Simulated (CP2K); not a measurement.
# C4H6O (trans-Crotonaldehyde): GFN1-xTB

Aim: the energy difference between two shapes of C4H6O (trans-Crotonaldehyde) at GFN1-xTB, from 2 runs. 

The results are computed with CP2K 2026.2.

1 further run of the same task is left out (it didn't finish).

### Step 1. The molecule

C4H6O: 11 atoms, total charge 0, spin state singlet. SMILES: `C/C=C/C=O`. Geometry: relaxed at GFN2-xTB. This is one conformer, not always the lowest.

Bond lengths: C1–C2 1.489 Å, C2–C3 1.335 Å, C3–C4 1.456 Å, C4–O5 1.206 Å, C1–H6 1.089 Å, C1–H7 1.090 Å, C1–H8 1.086 Å, C2–H9 1.083 Å, C3–H10 1.082 Å, C4–H11 1.110 Å. Some angles: C1–C2–C3 124.2°, C2–C3–C4 122.4°, C3–C4–O5 125.3°, C1–C2–H9 116.9°, C3–C2–H9 118.9°, C2–C1–H6 110.3°, C2–C1–H7 110.2°, C2–C1–H8 111.5°, C2–C3–H10 121.3°, C4–C3–H10 116.3°.

### Step 2. Energy and forces at GFN1-xTB

The input, job.inp:

```
&GLOBAL
  PROJECT job
  RUN_TYPE ENERGY_FORCE
  PRINT_LEVEL MEDIUM
&END GLOBAL
&FORCE_EVAL
  METHOD QS
  &DFT
    &QS
      METHOD XTB
      EPS_DEFAULT 1.0E-10
      &XTB
        GFN_TYPE 1
        CHECK_ATOMIC_CHARGES F
      &END XTB
    &END QS
    &POISSON
      PERIODIC NONE
      POISSON_SOLVER ANALYTIC
    &END POISSON
    &SCF
      SCF_GUESS ATOMIC
      EPS_SCF 1.0E-07
      MAX_SCF 100
      ADDED_MOS 8
      &DIAGONALIZATION
        ALGORITHM STANDARD
      &END DIAGONALIZATION
      &MIXING
        METHOD DIRECT_P_MIXING
        ALPHA 0.4
      &END MIXING
      &SMEAR ON
        METHOD FERMI_DIRAC
        ELECTRONIC_TEMPERATURE [K] 300
      &END SMEAR
    &END SCF
    &PRINT
      &MOMENTS
        PERIODIC F
        REFERENCE COM
        MAX_MOMENT 1
      &END MOMENTS
      &MO ON
        ENERGIES T
        OCCUPATION_NUMBERS T
        NDIGITS 6
        &EACH
          QS_SCF 0
        &END EACH
        ADD_LAST NUMERIC
      &END MO
      &HIRSHFELD OFF
      &END HIRSHFELD
    &END PRINT
  &END DFT
  &SUBSYS
    &CELL
      ABC 12 12.9 15.6
      PERIODIC NONE
    &END CELL
    &COORD
      SCALED T
      C    0.49681625   0.53988295   0.62442147
      C    0.52816542   0.48411705   0.54439840
      C    0.54069792   0.52966822   0.46819776
      C    0.57141292   0.47208450   0.39150353
      O    0.58389375   0.50906124   0.32117788
      H    0.55724958   0.60061395   0.63834840
      H    0.41610625   0.57739690   0.61661827
      H    0.49256125   0.48751938   0.67882212
      H    0.54130708   0.40127287   0.54944006
      H    0.52840708   0.61217209   0.46027212
      H    0.58316792   0.38782791   0.40261891
    &END COORD
  &END SUBSYS
  &PRINT
    &FORCES ON
    &END FORCES
  &END PRINT
&END FORCE_EVAL
```

Command:

```bash
$ OMP_NUM_THREADS=1 cp2k.psmp job.inp > job.out
```

The log of the run:

```text
CP2K| version string:                                       CP2K version 2026.2
[...]
 GLOBAL| Method name                                                        CP2K
[...]
 GLOBAL| Run type                                                   ENERGY_FORCE
[...]
                             - Atoms:                                         11
[...]
                             - Spherical basis functions:                     32
[...]
 Number of electrons:                                                         28
[...]
     1 P_Mix/Diag. 0.40E+00    0.0     1.70879212       -16.1443508499 -1.61E+01
[...]
    15 DIIS/Diag.  0.14E-06    0.0     0.00000009       -16.3406254206 -9.95E-14
  *** SCF run converged in    15 steps ***
[...]
  Fermi energy:                                                -0.35640853409812
[...]
 TB_DIPOLE| Moment [Debye]         -0.78864856      -0.62167891       4.28051011
 TB_DIPOLE| Derivative [a.u.]       0.00000000       0.00000000       0.00000000
[...]
 ENERGY| Total FORCE_EVAL ( QS ) energy [hartree]            -16.340625420619684
 FORCES| Atomic forces [hartree/bohr]
 FORCES|   Atom     x               y               z               |f|
 FORCES|      1 -4.96250697E-04  1.70801847E-03  1.09445281E-03   2.08840101E-03
 FORCES|      2  5.87748152E-04 -1.64638207E-03 -1.49046836E-03   2.29728486E-03
 FORCES|      3 -1.03782626E-03  5.29784171E-03  9.07168337E-04   5.47422730E-03
 FORCES|      4  2.28369537E-03 -5.76465944E-03 -6.35733744E-03   8.88044494E-03
 FORCES|      5 -8.96658888E-04  2.92288589E-03  1.96881084E-03   3.63640966E-03
 FORCES|      6  1.24066961E-03  1.04233073E-03  5.15274880E-04   1.70035956E-03
 FORCES|      7 -1.64213183E-03  5.12344394E-04 -6.20283874E-05   1.72131962E-03
 FORCES|      8  2.82396055E-06 -1.29905332E-03  1.23252110E-03   1.79071376E-03
 FORCES|      9  2.33941760E-04 -3.39662731E-03  1.37812589E-03   3.67301467E-03
 FORCES|     10 -3.98171768E-04  3.04882229E-03 -4.58948255E-04   3.10877655E-03
 FORCES|     11  1.22160579E-04 -2.42552134E-03  1.27242859E-03   2.74174242E-03
 FORCES| Sum     1.15196481E-16 -1.56125113E-17  3.06178694E-16
 FORCES| Total atomic force                                       3.27504766E-16
[...]
```

Wall time 0.37 s (1 thread of Arm Neoverse V1, shared host).

### Step 3. The distorted shape at the same level

The input, calc.inp:

```
&FORCE_EVAL
    METHOD Quickstep
    &DFT
        &QS
            METHOD XTB
            EPS_DEFAULT 1.0E-10
            &XTB
                GFN_TYPE 1
                CHECK_ATOMIC_CHARGES F
            &END XTB
        &END QS
        &POISSON
            PERIODIC NONE
            POISSON_SOLVER ANALYTIC
        &END POISSON
        &SCF
            SCF_GUESS ATOMIC
            EPS_SCF 1.0E-07
            MAX_SCF 100
            ADDED_MOS 8
            &DIAGONALIZATION
                ALGORITHM STANDARD
            &END DIAGONALIZATION
            &MIXING
                METHOD DIRECT_P_MIXING
                ALPHA 0.4
            &END MIXING
            &SMEAR ON
                METHOD FERMI_DIRAC
                ELECTRONIC_TEMPERATURE [K] 300
            &END SMEAR
        &END SCF
        &PRINT
            &MOMENTS
                PERIODIC F
                REFERENCE COM
                MAX_MOMENT 1
            &END MOMENTS
            &MO ON
                ENERGIES T
                OCCUPATION_NUMBERS T
                NDIGITS 6
                &EACH
                    QS_SCF 0
                &END EACH
                ADD_LAST NUMERIC
            &END MO
            &HIRSHFELD OFF
            &END HIRSHFELD
        &END PRINT
    &END DFT
    &SUBSYS
        &CELL
            ABC 12 12.9 15.6
            PERIODIC NONE
        &END CELL
        &COORD
            SCALED T
            C    0.49828958   0.53893795   0.62312760
            C    0.52622733   0.48261802   0.54163676
            C    0.54296475   0.52670453   0.46753612
            C    0.56980058   0.47029105   0.39109933
            O    0.58303358   0.51004671   0.31996375
            H    0.55608200   0.59953756   0.63910625
            H    0.41510200   0.57680988   0.61870433
            H    0.49121117   0.48633353   0.68003625
            H    0.54090567   0.40105686   0.54849631
            H    0.52763767   0.61140756   0.45955862
            H    0.58489800   0.38859244   0.39994881
        &END COORD
    &END SUBSYS
    &PRINT
        &FORCES ON
        &END FORCES
    &END PRINT
&END FORCE_EVAL
&GLOBAL
    PROJECT calc
    RUN_TYPE ENERGY_FORCE
    PRINT_LEVEL MEDIUM
&END GLOBAL
```

Command:

```bash
$ OMP_NUM_THREADS=1 cp2k.psmp calc.inp > calc.out
```

The log of the run:

```text
CP2K| version string:                                       CP2K version 2026.2
[...]
 GLOBAL| Method name                                                        CP2K
[...]
 GLOBAL| Run type                                                   ENERGY_FORCE
[...]
                             - Atoms:                                         11
[...]
                             - Spherical basis functions:                     32
[...]
 Number of electrons:                                                         28
[...]
     1 P_Mix/Diag. 0.40E+00    0.0     1.71307192       -16.1242599145 -1.61E+01
[...]
    15 DIIS/Diag.  0.12E-06    0.0     0.00000009       -16.3342473805 -1.35E-13
  *** SCF run converged in    15 steps ***
[...]
  Fermi energy:                                                -0.36077218761529
[...]
 TB_DIPOLE| Moment [Debye]         -0.80955368      -0.75493310       4.36896486
 TB_DIPOLE| Derivative [a.u.]       0.00000000       0.00000000       0.00000000
[...]
 ENERGY| Total FORCE_EVAL ( QS ) energy [hartree]            -16.334247380532624
 FORCES| Atomic forces [hartree/bohr]
 FORCES|   Atom     x               y               z               |f|
 FORCES|      1 -2.67765623E-02 -1.07241956E-02  1.40671587E-02   3.20917063E-02
 FORCES|      2  6.11068757E-04 -7.93451271E-03  4.39168015E-02   4.46319992E-02
 FORCES|      3 -1.10854888E-02  4.78961555E-02 -2.44073472E-02   5.48875976E-02
 FORCES|      4  1.57190455E-02  2.02189095E-02 -4.88715447E-02   5.51753620E-02
 FORCES|      5 -7.84912040E-03 -1.15971849E-02  3.16412099E-02   3.46015830E-02
 FORCES|      6  9.71250939E-03  6.05064129E-03 -1.47447374E-03   1.15376415E-02
 FORCES|      7  1.00642759E-02 -4.50659619E-03 -3.67836773E-03   1.16245192E-02
 FORCES|      8  5.13988112E-03  6.86216309E-03 -1.63851708E-02   1.84927413E-02
 FORCES|      9 -6.40527889E-04 -1.20999363E-02  1.43645718E-03   1.22017271E-02
 FORCES|     10  5.04145777E-03 -1.46575536E-02  3.65627487E-04   1.55046399E-02
 FORCES|     11  6.34608907E-05 -1.95078900E-02  3.38964950E-03   1.98002910E-02
 FORCES| Sum     4.09232110E-16  5.30825384E-16 -2.88397778E-16
 FORCES| Total atomic force                                       7.29671012E-16
[...]
```

Wall time 0.36 s (1 thread of Arm Neoverse V1, shared host).

### Step 4. What came out

At GFN1-xTB:

| quantity | value |
| --- | --- |
| first shape: total energy | -16.34063 Eh |
| first shape: dipole moment (from atomic charges alone) | 4.40 D |
| first shape: HOMO energy | -12.05 eV |
| first shape: LUMO energy | -8.80 eV |
| first shape: HOMO–LUMO gap | 3.24 eV |
| first shape: dispersion energy | -8.29 kJ/mol |
| first shape: largest force on an atom | 0.457 eV/Å |
| distorted shape: total energy | -16.33425 Eh |
| distorted shape: dipole moment (from atomic charges alone) | 4.51 D |
| distorted shape: HOMO energy | -12.09 eV |
| distorted shape: LUMO energy | -8.92 eV |
| distorted shape: HOMO–LUMO gap | 3.17 eV |
| distorted shape: dispersion energy | -8.27 kJ/mol |
| distorted shape: largest force on an atom | 2.837 eV/Å |
| energy change with the atoms displaced | 0.174 eV |

What this shows: With the atoms displaced the energy rises by 0.17 eV (4.0 kcal/mol). The first shape isn't relaxed at this level, so the change isn't measured from a minimum. The largest force (first shape) is 0.46 eV/Å: the shape isn't a stationary point for this species at this level. The dipole (first shape) comes from point charges on the atoms alone, without atomic dipoles, so it is partial. The dipole (distorted shape) comes from point charges on the atoms alone, without atomic dipoles, so it is partial.
